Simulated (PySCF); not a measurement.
# Ethane, 1,1,2,2-tetrachloro- (C2H2Cl4): NMR shifts, electronic excitations and K edges in gas and solvents, part 2 of 2

PySCF 2.14.0. Atoms count from 0.

### Step 6. Excited states and response: CAM-B3LYP/def2-SVPD in acetone

What the job is given:

```
{"job": {"kind": "uv", "xc": "CAM-B3LYP", "basis": "def2-SVPD", "solvent": "acetone", "nstates": 6, "ntriplets": 0}, "charge": 0, "multiplicity": 1}
Cl     0.603565    -1.879033    -0.843202
C      0.611840    -0.389118     0.114878
Cl     2.016969     0.603427    -0.307469
C     -0.679019     0.396748    -0.120616
Cl    -0.671430     1.885655     0.839132
Cl    -2.084302    -0.596315     0.299765
H      0.694546    -0.664520     1.174282
H     -0.761130     0.673140    -1.179801
```

Method: TDDFT CAM-B3LYP/def2-SVPD, vertical, IEF-PCM acetone (non-equilibrium linear response), core orbitals frozen in the response.

The log of the run:

```text
coarse grid: 9912 points
cycle   1  E = -1917.2920738509  dE =  8.086e-01  |g| = 6.412e-01  |ddm| = 3.545e+00
cycle   2  E = -1917.2103831995  dE =  8.169e-02  |g| = 9.091e-01  |ddm| = 2.318e+00
cycle   3  E = -1917.4093181237  dE = -1.989e-01  |g| = 2.819e-02  |ddm| = 1.314e+00
cycle   4  E = -1917.4096640145  dE = -3.459e-04  |g| = 8.118e-03  |ddm| = 1.159e-01
cycle   5  E = -1917.4096899053  dE = -2.589e-05  |g| = 1.700e-03  |ddm| = 2.509e-02
cycle   6  E = -1917.4096918112  dE = -1.906e-06  |g| = 3.514e-04  |ddm| = 7.698e-03
final grid: 80144 points
cycle   7  E = -1917.6118162551  dE = -1.359e-05  |g| = 2.932e-03  |ddm| = 3.525e-02
cycle   8  E = -1917.6118159224  dE =  3.327e-07  |g| = 3.159e-03  |ddm| = 7.986e-03
cycle   9  E = -1917.6118182678  dE = -2.345e-06  |g| = 3.779e-04  |ddm| = 4.336e-03
cycle  10  E = -1917.6118183062  dE = -3.836e-08  |g| = 6.288e-05  |ddm| = 8.631e-04
cycle  11  E = -1917.6118183078  dE = -1.644e-09  |g| = 6.002e-06  |ddm| = 1.653e-04
cycle  12  E = -1917.6118183078  dE = -2.092e-11  |g| = 1.531e-06  |ddm| = 2.461e-05
converged SCF energy = -1917.6118183078

Static polarisability (au): isotropic 107.890, principal 85.866 110.360 127.444

Singlet excitations
state   eV       nm        f      main configurations
  1   7.0100    176.9   0.02715   H->L 0.73
  2   7.1251    174.0   0.01143   H->L+1 0.41, H-1->L 0.31
  3   7.1268    174.0   0.00048   H->L+2 0.55, H-2->L 0.17
  4   7.1906    172.4   0.00182   H->L+1 0.38, H-1->L 0.31, H-3->L+2 0.14
  5   7.2425    171.2   0.00001   H-1->L+2 0.43, H-3->L 0.32, H-2->L+1 0.10
  6   7.2494    171.0   0.00674   H-1->L+1 0.61, H-4->L 0.13, H-2->L+2 0.10
```

It took 26 s on 1 thread, shared host.

Key values: HOMO -10.01 eV, LUMO 0.59 eV; lowest singlet 7.01 eV.

### Step 7. Excited states and response: CAM-B3LYP/def2-SVPD in dimethylsulfoxide

Same as in step 6 but for these lines:

```diff
@@ -1,2 +1,2 @@
-{"job": {"kind": "uv", "xc": "CAM-B3LYP", "basis": "def2-SVPD", "solvent": "acetone", "nstates": 6, "ntriplets": 0}, "charge": 0, "multiplicity": 1}
+{"job": {"kind": "uv", "xc": "CAM-B3LYP", "basis": "def2-SVPD", "solvent": "dimethylsulfoxide", "nstates": 6, "ntriplets": 0}, "charge": 0, "multiplicity": 1}
 Cl     0.603565    -1.879033    -0.843202
```

With the program's defaults for keys left out, this is: TDDFT CAM-B3LYP/def2-SVPD, vertical, IEF-PCM dimethylsulfoxide (non-equilibrium linear response), core orbitals frozen in the response.

The log of the run:

```text
coarse grid: 9912 points
cycle   1  E = -1917.2927034146  dE =  8.080e-01  |g| = 6.401e-01  |ddm| = 3.545e+00
cycle   2  E = -1917.2128135150  dE =  7.989e-02  |g| = 9.042e-01  |ddm| = 2.311e+00
cycle   3  E = -1917.4096478807  dE = -1.968e-01  |g| = 2.809e-02  |ddm| = 1.308e+00
cycle   4  E = -1917.4099931206  dE = -3.452e-04  |g| = 8.023e-03  |ddm| = 1.157e-01
cycle   5  E = -1917.4100186270  dE = -2.551e-05  |g| = 1.671e-03  |ddm| = 2.502e-02
cycle   6  E = -1917.4100204895  dE = -1.863e-06  |g| = 3.445e-04  |ddm| = 7.602e-03
final grid: 80144 points
cycle   7  E = -1917.6121433827  dE = -1.360e-05  |g| = 2.929e-03  |ddm| = 3.526e-02
cycle   8  E = -1917.6121430655  dE =  3.172e-07  |g| = 3.147e-03  |ddm| = 7.974e-03
cycle   9  E = -1917.6121453937  dE = -2.328e-06  |g| = 3.745e-04  |ddm| = 4.321e-03
cycle  10  E = -1917.6121454315  dE = -3.771e-08  |g| = 6.307e-05  |ddm| = 8.576e-04
cycle  11  E = -1917.6121454331  dE = -1.658e-09  |g| = 5.974e-06  |ddm| = 1.654e-04
cycle  12  E = -1917.6121454332  dE = -3.138e-11  |g| = 1.516e-06  |ddm| = 2.445e-05
converged SCF energy = -1917.6121454332

Static polarisability (au): isotropic 109.618, principal 87.756 111.740 129.359

Singlet excitations
state   eV       nm        f      main configurations
  1   7.0119    176.8   0.02911   H->L 0.73
  2   7.1258    174.0   0.01209   H->L+1 0.39, H-1->L 0.35
  3   7.1289    173.9   0.00014   H->L+2 0.56, H-2->L 0.17
  4   7.1913    172.4   0.00217   H->L+1 0.41, H-1->L 0.28, H-3->L+2 0.14
  5   7.2402    171.2   0.00001   H-1->L+2 0.43, H-3->L 0.32, H-2->L+1 0.10
  6   7.2476    171.1   0.00713   H-1->L+1 0.61, H-4->L 0.13, H-2->L+2 0.10
```

It took 27 s on 1 thread, shared host.

In short: HOMO -10.01 eV, LUMO 0.60 eV; lowest singlet 7.01 eV.

### Step 8. K-edge absorption: BHandHLYP/def2-SVPD+aug-pcX-1+pcseg-1

Same as in step 7 but for these lines:

```diff
@@ -1,2 +1,2 @@
-{"job": {"kind": "uv", "xc": "CAM-B3LYP", "basis": "def2-SVPD", "solvent": "dimethylsulfoxide", "nstates": 6, "ntriplets": 0}, "charge": 0, "multiplicity": 1}
+{"job": {"kind": "xas", "xc": "BHandHLYP", "basis": {"default": "aug-pcX-1", "H": "pcseg-1", "Cl": "def2-SVPD"}}, "charge": 0, "multiplicity": 1}
 Cl     0.603565    -1.879033    -0.843202
```

With the program's defaults for keys left out, this is: core-valence-separated TDA BHandHLYP/aug-pcX-1 H:pcseg-1 Cl:def2-SVPD, K edges, non-relativistic, gas phase.

The log of the run:

```text
coarse grid: 9912 points
cycle   1  E = -1917.3339476060  dE =  8.482e-01  |g| = 6.408e-01  |ddm| = 4.358e+00
cycle   2  E = -1917.2399714114  dE =  9.398e-02  |g| = 9.372e-01  |ddm| = 2.934e+00
cycle   3  E = -1917.4486668185  dE = -2.087e-01  |g| = 2.977e-02  |ddm| = 1.327e+00
cycle   4  E = -1917.4490422899  dE = -3.755e-04  |g| = 1.054e-02  |ddm| = 1.553e-01
cycle   5  E = -1917.4490789754  dE = -3.669e-05  |g| = 2.576e-03  |ddm| = 3.020e-02
cycle   6  E = -1917.4490818481  dE = -2.873e-06  |g| = 4.644e-04  |ddm| = 9.427e-03
final grid: 80144 points
cycle   7  E = -1917.5813095295  dE = -2.646e-05  |g| = 2.887e-03  |ddm| = 3.127e-02
cycle   8  E = -1917.5813089976  dE =  5.318e-07  |g| = 3.137e-03  |ddm| = 8.319e-03
cycle   9  E = -1917.5813113082  dE = -2.311e-06  |g| = 4.247e-04  |ddm| = 4.825e-03
cycle  10  E = -1917.5813113552  dE = -4.706e-08  |g| = 9.414e-05  |ddm| = 1.109e-03
cycle  11  E = -1917.5813113578  dE = -2.601e-09  |g| = 8.825e-06  |ddm| = 1.883e-04
cycle  12  E = -1917.5813113579  dE = -5.321e-11  |g| = 3.217e-06  |ddm| = 3.642e-05
converged SCF energy = -1917.5813113579

C K edge
   eV          f      from atoms
  286.491   0.00000   C3 C1
  286.520   0.16070   C1 C3
  286.708   0.00004   C1 C3
  286.709   0.10746   C3 C1
  289.100   0.05955   C1 C3
  289.104   0.00000   C3 C1
  290.200   0.00000   C1 C3
  290.202   0.01493   C3 C1
  290.716   0.00001   C1 C3
  290.716   0.01236   C3 C1
  290.858   0.04002   C3 C1
  290.867   0.00000   C1 C3
```

Run time: 15 s. Hardware: 1 thread, shared host.

### Step 9. Run by run: NMR shifts

Isotropic shieldings (ppm), means over like atoms, with basis size and wall time:

```
                               run    C1     H6  Cl0  functions  time
          PBE0/pcSseg-1 in acetone  97.4  25.66  679        140  19 s
PBE0/pcSseg-1 in dimethylsulfoxide  97.4  25.64  679        140  17 s
```

The continuum's effect on the ground state:

```
          solvent      ε  polarisation energy (Eh)  μ (D)
          acetone  20.49                   -0.0062   0.00
dimethylsulfoxide  46.83                   -0.0066   0.00
```

### Step 10. Comparing the runs: electronic excitations

Excitations and ground-state properties, with basis size and wall time:

```
                                     run  lowest singlet (eV)  brightest (eV)      f  gap (eV)  α (Å³)  μ (D)  functions  time
                     CAM-B3LYP/def2-SVPD                 6.94            6.94  0.020     10.54   11.85   0.00        164  28 s
          CAM-B3LYP/def2-SVPD in acetone                 7.01            7.01  0.027     10.60   15.99   0.00        164  26 s
CAM-B3LYP/def2-SVPD in dimethylsulfoxide                 7.01            7.01  0.029     10.60   16.24   0.00        164  27 s
```

The continuum's effect on the ground state:

```
          solvent      ε  polarisation energy (Eh)  μ (D)
          acetone  20.49                   -0.0070   0.00
dimethylsulfoxide  46.83                   -0.0074   0.00
```

### Step 11. Outcome

What follows sums up all 2 parts.

| quantity | value |
| --- | --- |
| point group | C2h |
| rotational constants (main isotopes) | 1.67, 1.35, 0.76 GHz |
| 13C shifts against TMS (PBE0/pcSseg-1, acetone, means over atoms taken as alike) | 88.1 ppm |
| 1H shifts against TMS (PBE0/pcSseg-1, acetone, means over atoms taken as alike) | 5.58 ppm |
| shieldings of Cl (PBE0/pcSseg-1, acetone, a mean where the table joins atoms) | Cl0 678.8 ppm |
| lowest singlet (CAM-B3LYP/def2-SVPD) | 6.94 eV (179 nm), f = 0.020 |
| C K edge | first line 286.49 eV, strongest 286.52 eV (f = 0.161) |
| range of the shielding of Cl0 | 679 to 679 ppm |
| range of the lowest singlet | 6.94 to 7.01 eV |

The optimisation took 3 steps and gained 0.010 eV; among the close pairs (by a distance rule), C1–C3 changed most, from 1.518 to 1.529 Å. C1, C3 stand next to heavy halogen, whose spin-orbit shielding this run leaves out, so the computed shift lies too far downfield, most of all for carbon beside Br or I. At PBE0/pcSseg-1: Shielding is most anisotropic at Cl0, Cl2, Cl4, Cl5 (span 578 ppm, paramagnetic term -466 ppm). The first singlet state (HOMO→LUMO 0.73, HOMO−2→LUMO+2 0.08) lies at 6.94 eV and is weak. The dipole moment, 0.00 D, compares with 1.32 D measured; this conformer has none by symmetry, and the measured value comes from others. At the C edge the strongest single line lifts a 1s electron of C1 and C3 into several orbitals, led by LUMO+2 (weight 0.51), 0.0 eV above the first line. Absolute edge energies from this method are off by several eV; spacings are better. The continuum holds electrostatics alone: no hydrogen bonds to the solvent, and the gas-phase geometry is kept. The lowest singlet runs from 6.94 eV (CAM-B3LYP/def2-SVPD) to 7.01 eV (CAM-B3LYP/def2-SVPD in dimethylsulfoxide), while the orbital gap spans 10.54 to 10.60 eV. The lowest state need not be the same one in every run.
